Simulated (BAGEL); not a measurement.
# HF/3-21G (density fitting with qzvpp-jkfit) run of C3H2FO− (SMILES [O-]C1=C(F)C1)

Aim: the vertical ionisation energy of C3H2FO− at HF/3-21G (density fitting with qzvpp-jkfit), from 2 runs. 

Program for the calculation: BAGEL 1.2.2.

### Step 1. The system as given

C3H2FO−: 7 atoms, total charge -1, spin state singlet. As SMILES, `[O-]C1=C(F)C1`. The coordinates come from a GFN2-xTB relaxation.

Bond lengths: O1–C2 1.237 Å, C2–C3 1.325 Å, C3–F4 1.405 Å, C2–C5 1.558 Å, C3–C5 1.488 Å, C5–H6 1.096 Å, C5–H7 1.098 Å. Some angles: O1–C2–C3 155.8°, O1–C2–C5 141.0°, C3–C2–C5 61.5°, C2–C3–F4 143.1°, C2–C3–C5 67.0°, F4–C3–C5 132.6°, C2–C5–C3 51.5°, C2–C5–H6 124.5°, C2–C5–H7 116.6°, C3–C5–H6 118.6°.

### Step 2. A single-point energy at HF/3-21G (density fitting with qzvpp-jkfit)

File calc.json:

```json
{ "bagel": [

{
  "title": "molecule",
  "basis": "3-21g",
  "df_basis": "qzvpp-jkfit",
  "angstrom": "true",
  "geometry": [
    { "atom": "O", "xyz": [      -0.088150,      -1.939680,       0.917820 ] },
    { "atom": "C", "xyz": [      -0.179940,      -0.866720,       0.308840 ] },
    { "atom": "C", "xyz": [      -0.805360,       0.110490,      -0.330910 ] },
    { "atom": "F", "xyz": [      -1.518170,       0.408720,      -1.504210 ] },
    { "atom": "C", "xyz": [       0.544100,       0.504660,       0.155550 ] },
    { "atom": "H", "xyz": [       0.617470,       1.259410,       0.946190 ] },
    { "atom": "H", "xyz": [       1.430040,       0.523130,      -0.493280 ] }
  ]
},

{ "title": "hf", "charge": -1 },

{ "title": "print", "file": "orbitals.molden", "orbitals": "true" }

]}
```

Command:

```console
$ BAGEL_NUM_THREADS=1 BAGEL calc.json > calc.out
```

Output:

```text
* using 1 threads per process

  ===============================================================
  ===============================================================

  *** Geometry ***

  { "atom" : "O", "xyz" : [     -0.166579,     -3.665464,      1.734428 ] },
  { "atom" : "C", "xyz" : [     -0.340037,     -1.637863,      0.583623 ] },
  { "atom" : "C", "xyz" : [     -1.521910,      0.208796,     -0.625329 ] },
  { "atom" : "F", "xyz" : [     -2.868926,      0.772369,     -2.842545 ] },
  { "atom" : "C", "xyz" : [      1.028200,      0.953669,      0.293947 ] },
  { "atom" : "H", "xyz" : [      1.166849,      2.379940,      1.788040 ] },
  { "atom" : "H", "xyz" : [      2.702384,      0.988572,     -0.932164 ] },

  Number of auxiliary basis functions:      415

  Since a DF basis is specified, we compute 2- and 3-index integrals:
    o Being stored without compression. Storage requirement is 0.008 GB

  Number of basis functions:       49
  Number of electrons      :       37

    * METHOD: MOLECULE                             0.20

  *** RHF ***

  === Nuclear Repulsion ===
   149.4653144007

      * DIIS with orbital gradients will be used.

  === RHF iteration (3-21g) ===
      0       -287.15659316          0.02852405           0.04
      1       -287.25156982          0.02073271           0.03
      2       -287.32433802          0.00296009           0.03
      3       -287.32733391          0.00119573           0.03
      4       -287.32790723          0.00036677           0.04
      5       -287.32802831          0.00018648           0.04
      6       -287.32805580          0.00008237           0.04
      7       -287.32806383          0.00002696           0.04
      8       -287.32806438          0.00001040           0.04
      9       -287.32806445          0.00000600           0.04
     10       -287.32806447          0.00000168           0.05
     11       -287.32806447          0.00000070           0.05
     12       -287.32806447          0.00000027           0.05
     13       -287.32806447          0.00000014           0.04
     14       -287.32806447          0.00000005           0.04
     15       -287.32806447          0.00000002           0.04
     16       -287.32806447          0.00000001           0.04
     17       -287.32806447          0.00000000           0.05
    * SCF iteration converged.

    * Permanent dipole moment:
           (   -0.081979,    -0.720007,     0.612954) a.u.

    * METHOD: HF                                   0.86

    * METHOD: PRINT                                0.01

  ===============================================================
```

It took 1.3 s on 1 thread of Arm Neoverse N1, shared host.

### Step 3. Doublet neutral C3H2FO

File input.json:

```json
{ "bagel" : [

{
  "title" : "molecule",
  "basis" : "3-21g",
  "df_basis" : "qzvpp-jkfit",
  "angstrom" : "true",
  "geometry" : [
    { "atom" : "O", "xyz" : [      -0.088150,      -1.939680,       0.917820 ] },
    { "atom" : "C", "xyz" : [      -0.179940,      -0.866720,       0.308840 ] },
    { "atom" : "C", "xyz" : [      -0.805360,       0.110490,      -0.330910 ] },
    { "atom" : "F", "xyz" : [      -1.518170,       0.408720,      -1.504210 ] },
    { "atom" : "C", "xyz" : [       0.544100,       0.504660,       0.155550 ] },
    { "atom" : "H", "xyz" : [       0.617470,       1.259410,       0.946190 ] },
    { "atom" : "H", "xyz" : [       1.430040,       0.523130,      -0.493280 ] }
  ]
},

{
  "title" : "uhf",
  "nopen" : 1
},

{
  "title" : "print",
  "file" : "orbitals.molden",
  "orbitals" : "true"
}

]}
```

Command:

```console
$ BAGEL_NUM_THREADS=1 BAGEL input.json > input.out
```

Output:

```text
* using 1 threads per process

  ===============================================================
  ===============================================================

  *** Geometry ***

  { "atom" : "O", "xyz" : [     -0.166579,     -3.665464,      1.734428 ] },
  { "atom" : "C", "xyz" : [     -0.340037,     -1.637863,      0.583623 ] },
  { "atom" : "C", "xyz" : [     -1.521910,      0.208796,     -0.625329 ] },
  { "atom" : "F", "xyz" : [     -2.868926,      0.772369,     -2.842545 ] },
  { "atom" : "C", "xyz" : [      1.028200,      0.953669,      0.293947 ] },
  { "atom" : "H", "xyz" : [      1.166849,      2.379940,      1.788040 ] },
  { "atom" : "H", "xyz" : [      2.702384,      0.988572,     -0.932164 ] },

  Number of auxiliary basis functions:      415

  Since a DF basis is specified, we compute 2- and 3-index integrals:
    o Being stored without compression. Storage requirement is 0.008 GB

  Number of basis functions:       49
  Number of electrons      :       37

    * METHOD: MOLECULE                             0.19

  *** Open-shell HF ***

  === Nuclear Repulsion ===
   149.4653144007

      * DIIS with orbital gradients will be used.

  === UHF iteration (3-21g) ===
      0       -287.07037044          0.06224830           0.07
      1       -287.14240334          0.05871547           0.07
      2       -287.19156600          0.04952893           0.07
      3       -287.29920157          0.00328488           0.07
      4       -287.30426519          0.00217561           0.06
      5       -287.30764154          0.00167572           0.06
      6       -287.31134585          0.00110905           0.06
      7       -287.31373568          0.00078160           0.06
      8       -287.31511999          0.00042362           0.06
      9       -287.31544116          0.00022514           0.07
     10       -287.31551479          0.00010563           0.06
     11       -287.31552156          0.00006631           0.06
     12       -287.31552480          0.00004825           0.06
     13       -287.31552664          0.00003974           0.06
     14       -287.31552847          0.00003196           0.07
     15       -287.31553070          0.00002186           0.06
     16       -287.31553178          0.00001297           0.07
     17       -287.31553218          0.00000825           0.07
     18       -287.31553233          0.00000473           0.07
     19       -287.31553238          0.00000257           0.07
     20       -287.31553239          0.00000172           0.07
     21       -287.31553239          0.00000133           0.06
     22       -287.31553239          0.00000113           0.06
     23       -287.31553239          0.00000095           0.06
     24       -287.31553239          0.00000076           0.06
     25       -287.31553239          0.00000056           0.06
     26       -287.31553239          0.00000036           0.06
     27       -287.31553239          0.00000024           0.06
     28       -287.31553239          0.00000012           0.06
     29       -287.31553239          0.00000006           0.06
     30       -287.31553239          0.00000004           0.06
     31       -287.31553239          0.00000002           0.07
     32       -287.31553239          0.00000002           0.07
     33       -287.31553239          0.00000001           0.07
     34       -287.31553239          0.00000001           0.07
    * SCF iteration converged.

    * S^2 (UHF) is 0.9707

    * Permanent dipole moment:
           (   -0.385920,    -0.564774,    -0.064766) a.u.

    * METHOD: UHF                                  2.40

    * METHOD: PRINT                                0.01

  ===============================================================
```

Wall time 2.8 s (1 thread of Arm Neoverse N1, shared host).

### Step 4. What came out

At HF/3-21G (density fitting with qzvpp-jkfit):

| quantity | value |
| --- | --- |
| singlet C3H2FO−: total energy | -287.32806 Eh |
| singlet C3H2FO−: HOMO energy | -1.91 eV |
| singlet C3H2FO−: LUMO energy | 11.38 eV |
| singlet C3H2FO−: HOMO–LUMO gap (to an unbound level, set by the basis) | 13.29 eV |
| doublet neutral C3H2FO: total energy | -287.31553 Eh |
| doublet neutral C3H2FO: dipole moment | 1.75 D |
| doublet neutral C3H2FO: ⟨S²⟩ | 0.971 |
| vertical ionisation energy (to the doublet neutral) | 0.341 eV |

In words: Removing an electron at fixed nuclei costs 0.34 eV (32.9 kJ/mol). The negative HOMO energy of the first species, 1.91 eV, lies 1.57 eV above that difference. ⟨S²⟩ (doublet neutral C3H2FO) is 0.97 where a pure doublet has 0.75: the reference is spin-contaminated.
